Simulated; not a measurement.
HgO (Pnma, No. 62), treated with PBEsol (PAW).

Numerical settings: plane-wave cutoff 500 eV, 6×8×12 k mesh (along the axes of the cell as run), gaussian smearing 0.02 eV, scalar-relativistic PAW data made under PBE.

Computed at the level's own relaxed cell.

Task: Predict the volume per atom and band gap.

Result: 
* **volume per atom**: 16.44 Å³/atom
* **band gap**: 1.29 eV (on the SCF k mesh)

Note: the cell has widely spaced layers and the level no dispersion term, so their spacing and the moduli can rest on weak binding.

Spin–orbit coupling is not included.

Computing time: very roughly 12 core-minutes.

The program is a first-principles code.
